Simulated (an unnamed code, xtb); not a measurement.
**Isomers of C4H2− in order of energy**

6 gas-phase structures of C4H2−, found in a search over its isomers (lower ones may exist). Each was relaxed with GFN2-xTB; where two conformers were screened, the lower at r2SCAN-D4/def2-SVPD is listed:

A. a doublet given by its coordinates
B. the doublet with the links of `[CH]=C=C=[CH-]`
C. the doublet with the links of `[C]1=C[C-]=C1`
D. a doublet given by its coordinates
E. the doublet with the links of `[H]/[C-]=C\C#[C]`
F. the doublet with the links of `[H]/[C-]=C1[C]=C\1`

D (Å):

```csv
atom,x (Å),y (Å),z (Å)
C,-4.4299,-2.9336,0.4130
C,-3.6993,-2.5905,1.4023
C,-2.9935,-2.2188,2.4413
C,-2.1120,-1.9360,3.3744
H,-1.0455,-2.2061,3.3136
H,-2.3719,-1.4041,4.2991
```

Close contacts (Å): C1–C2 1.28, C2–C3 1.31, C3–C4 1.31, C4–H5 1.10, C4–H6 1.10.

A (Å):

```json
{"atom": "C", "x (Å)": "-0.7580", "y (Å)": "0.3579", "z (Å)": "-1.0506"}
{"atom": "C", "x (Å)": "-1.1816", "y (Å)": "0.1297", "z (Å)": "0.2786"}
{"atom": "C", "x (Å)": "-1.3922", "y (Å)": "-0.1457", "z (Å)": "1.4407"}
{"atom": "C", "x (Å)": "0.4479", "y (Å)": "-0.0684", "z (Å)": "-1.4785"}
{"atom": "H", "x (Å)": "-1.5201", "y (Å)": "0.9139", "z (Å)": "-1.6765"}
{"atom": "H", "x (Å)": "-1.5519", "y (Å)": "-0.3975", "z (Å)": "2.4538"}
```

Close contacts (Å): C1–C2 1.41, C1–C4 1.35, C2–C3 1.21, C1–H5 1.13, C3–H6 1.06.

Which do you expect lowest at r2SCAN-D4/def2-SVPD, and how would the others follow?

Calculated order at r2SCAN-D4/def2-SVPD: D (0.0), B (6.1), A (24.6), E (26.3), F (34.5), C (49.0) kcal/mol.

Energies above the lowest of each column, in kcal/mol; the last columns are at B3LYP-D3(BJ)/def2-SVPD geometries and were run for some of them only (a dash: not run or not comparable):

| structure | GFN2-xTB | HF/STO-3G | r2SCAN-D4/def2-SVPD | B3LYP-D3(BJ)/def2-SVPD | CCSD(T)/def2-SVPD |
| --- | --- | --- | --- | --- | --- |
| D | 3.6 | 0.0 | 0.0 | 0.0 | 0.0 |
| B | 0.0 | 31.6 | 6.1 | 5.3 | 6.5 |
| A | 25.6 | 29.1 | 24.6 | – | – |
| E | 18.4 | 26.7 | 26.3 | – | – |
| F | 27.1 | 45.6 | 34.5 | – | – |
| C | 38.2 | 67.3 | 49.0 | – | – |

CCSD(T)/def2-SVPD puts D lowest of those it was run on; GFN2-xTB picks B. Frequencies (B3LYP-D3(BJ)/def2-SVPD) were run for B, D alone. Open shells are spin-unrestricted, some with notable spin contamination. Large T1 diagnostics make some coupled-cluster values less sure.

Over these structures GFN2-xTB departs from r2SCAN-D4/def2-SVPD by 4.6 kcal/mol on average once a common shift is removed. The r2SCAN-D4/def2-SVPD energy: about 2.3 s on a shared host (unnamed code).

Hardware used for the timed runs behind this: 2 threads of Arm Neoverse V2. The machines were shared, and the unnamed code was a development build.
